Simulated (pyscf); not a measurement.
PySCF, gas phase, ωB97X-D3(BJ)/def2-SVP geometries.

Problem. For `[OH][Sb]([OH])[OH]` + `[ClH]` → `[OH][Sb]([OH])[Cl]` + `[OH2]`, a four-centre exchange (singlet surface; O–Sb, Cl–H broken, Cl–Sb, H–O formed), PBE/def2-TZVP gives ΔE‡ = -0.34 eV and ΔE = -0.54 eV (zero: the separated reactants). In which direction and how far do B3LYP-D3(BJ)/def2-TZVP, PBE0-D3(BJ)/def2-TZVP, ωB97M-D3(BJ)/def2-TZVP move these?

Solution. B3LYP-D3(BJ): ΔE‡ = -0.29 eV, ΔE = -0.56 eV; PBE0-D3(BJ): ΔE‡ = -0.33 eV, ΔE = -0.59 eV; ωB97M-D3(BJ): ΔE‡ = -0.20 eV, ΔE = -0.52 eV. PBE's barrier matches one of them and lies within 0.14 eV of the others. Its reaction energy lies among theirs. On the reactant side the descent ends in a bound adduct, 0.37 eV under the separated species and 0.09 eV under the saddle at ωB97X-D3(BJ)/def2-TZVP. On the product side the descent ends in a bound adduct (not fully relaxed), 0.44 eV under the separated species and 0.79 eV under the saddle at ωB97X-D3(BJ)/def2-TZVP. At PBE, B3LYP-D3(BJ), PBE0-D3(BJ), ωB97M-D3(BJ) the saddle lies under the separated reactants, which points to a path from their complex (located at ωB97X-D3(BJ) alone). This is the saddle that the search found; another between the same sides may lie lower. Elements past Kr carry the def2 core potentials, without spin-orbit coupling.
